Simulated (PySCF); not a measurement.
# One shape, several levels: HF (hydrogen fluoride)

Wanted: a comparison of 6 runs (MP2/6-31G*, CCSDT(Q)/6-31G*, CCSDT/6-31G*, QCISD(T)/6-31G*, CISD/6-31G*, CCSD(T)/6-31G*) of HF (hydrogen fluoride). Input form: a Python script.

Program for the calculation: PySCF 2.14.0.

## (1) Starting point

HF: 2 atoms, total charge 0, spin state singlet. As SMILES, `F`. The F1–H2 distance was set to 2.024 Å, away from the relaxed value.

## (2) The energy at MP2/6-31G(d) (spherical functions) (run 1)

Contents of job.py:

```python
from pyscf import gto, mp

system = gto.M(
    atom='''
F     -2.505754     0.929056    -1.261872
H      0.736993    -0.273254     0.371142
''',
    spin=0,
    charge=0,
    unit='bohr',
    max_memory=1860,
    verbose=3,
    basis='6-31g*',
)

mf = system.RHF()
mf.conv_tol = 1e-10
mf.kernel()
if not mf.converged:
    mf = mf.newton().run(mf.mo_coeff, mf.mo_occ)

pt = mp.MP2(mf, frozen=1).run()
e_final = pt.e_tot
print('Final energy', e_final)
```

Launch:

```console
$ OMP_NUM_THREADS=1 python job.py
```

The program printed:

```text
converged SCF energy = -99.7413056691278
E(RMP2) = -99.981481002333  E_corr = -0.24017533320526
E(SCS-RMP2) = -99.9822693125182  E_corr = -0.240963643390429
Final energy -99.98148100233304
```

It took 0.78 s on 1 thread of Arm Neoverse V1, shared host; peak memory 0.12 GiB.

## (3) The energy at CCSDT(Q)/6-31G(d) (spherical functions) (run 2)

Contents of run.py:

```python
from pyscf import gto, scf, cc

system = gto.Mole()
system.atom = [
    ('F', (-1.325988, 0.491635, -0.667754)),
    ('H', (0.390000, -0.144600, 0.196400)),
]
system.max_memory = 1860
system.charge = 0
system.basis = '6-31g*'
system.verbose = 3
system.build()

hf = scf.RHF(system)
hf.conv_tol = 1e-10
hf.kernel()
if not hf.converged:
    hf = hf.newton().run(hf.mo_coeff, hf.mo_occ)

mycc = cc.CCSDT(hf, frozen=1)
mycc.kernel()
e_bracket, e_q = mycc.ccsdt_q()
energy = mycc.e_tot + e_q
print('E = %.10f Eh' % energy)
```

Launch:

```console
$ OMP_NUM_THREADS=1 python run.py
```

The program printed:

```text
converged SCF energy = -99.7413056275845
_make_eris_incore_RCCSDT

WARN: A large `blksize` is being used, which may cause large memory consumption
      for storing contraction intermediates. If memory is sufficient, consider using
      `pyscf.cc.rccsdt_highm.RCCSDT` instead.

WARN: A large `blksize_oovv` is being used, which may cause large memory consumption
      for storing contraction intermediates. If memory is sufficient, consider using
      `pyscf.cc.rccsdt_highm.RCCSDT` instead.

WARN: A large `blksize_oooo` is being used, which may cause large memory consumption
      for storing contraction intermediates. If memory is sufficient, consider using
      `pyscf.cc.rccsdt_highm.RCCSDT` instead.

RCCSDT converged
E(RCCSDT) = -100.014982617255   E_corr = -0.2736769896704366
E_corr(same-spin) = -0.0387178741873314
E_corr(oppo-spin) = -0.234959115483105
_make_eris_incore_RCCSDT
E = -100.0162335920 Eh
```

It took 1.4 s on 1 thread of Arm Neoverse V1, shared host; peak memory 0.11 GiB.

Runs 3 to 5 aren't shown in full; the table further down has their settings and results.

## (4) A single-point energy at CCSD(T)/6-31G(d) (spherical functions) (run 6)

Contents of run.py:

```python
from pyscf import gto, cc

mol = gto.M(
    atom='''
F       -1.325988       0.491635      -0.667754
H        0.390000      -0.144600       0.196400
''',
    spin=0,
    max_memory=1860,
    basis='6-31g*',
    verbose=4,
)

calc0 = mol.RHF()
calc0.conv_tol = 1e-10
calc0.kernel()
if not calc0.converged:
    calc0 = calc0.newton().run(calc0.mo_coeff, calc0.mo_occ)

mycc = cc.CCSD(calc0, frozen=1)
mycc.kernel()
e_t = mycc.ccsd_t()
energy = mycc.e_tot + e_t
print('E(%s) = %.9f' % ('CCSD(T)', energy))
```

Launch:

```console
$ OMP_NUM_THREADS=1 python run.py
```

The program printed:

```text
PySCF version 2.14.0

[... 56 lines left out ...]
converged SCF energy = -99.7413056275845
[... 12 lines left out ...]
Init t2, MP2 energy = -99.981480979425  E_corr(MP2) -0.240175351840444
[... 13 lines left out ...]
CCSD converged
[... 2 lines left out ...]
E(CCSD(T)) = -100.017560805
```

Run time: 0.89 s. Hardware: 1 thread of Arm Neoverse V1, shared host; peak memory 0.12 GiB.

## (5) Overview of the runs

```tsv
run	level	energy (Eh)	dipole moment (D) of the reference	HOMO energy (eV)	LUMO energy (eV)	wall time
1	MP2/6-31G* (spherical functions)	-99.981481	3.57	-12.87	-2.38	0.78 s
2	CCSDT(Q)/6-31G* (spherical functions)	-100.016234	3.57	-12.87	-2.38	1.4 s
3	CCSDT/6-31G* (spherical functions)	-100.014983	3.57	-12.87	-2.38	1.2 s
4	QCISD(T)/6-31G* (spherical functions)	-100.015134	3.57	-12.87	-2.38	0.91 s
5	CISD/6-31G* (spherical functions)	-99.982575	3.57	-12.87	-2.38	0.78 s
6	CCSD(T)/6-31G* (spherical functions)	-100.017561	3.57	-12.87	-2.38	0.89 s
```

## (6) Outcome

```
                                         quantity          value
                              run 6: total energy  -100.01756 Eh
      run 6: dipole moment (Hartree–Fock density)         3.57 D
       run 6: HOMO energy (Hartree–Fock orbitals)      -12.87 eV
       run 6: LUMO energy (Hartree–Fock orbitals)       -2.38 eV
     run 6: HOMO–LUMO gap (Hartree–Fock orbitals)       10.49 eV
run 6: correlation energy (1 core orbital frozen)     -276.3 mEh
                            run 6: (T) correction     -13.58 mEh
                             run 6: T1 diagnostic          0.057
```

In runs 2, 3, 4, 6 the T1 diagnostic is large, so a single reference may not serve. All runs together took 6 s, the longest 1.4 s.
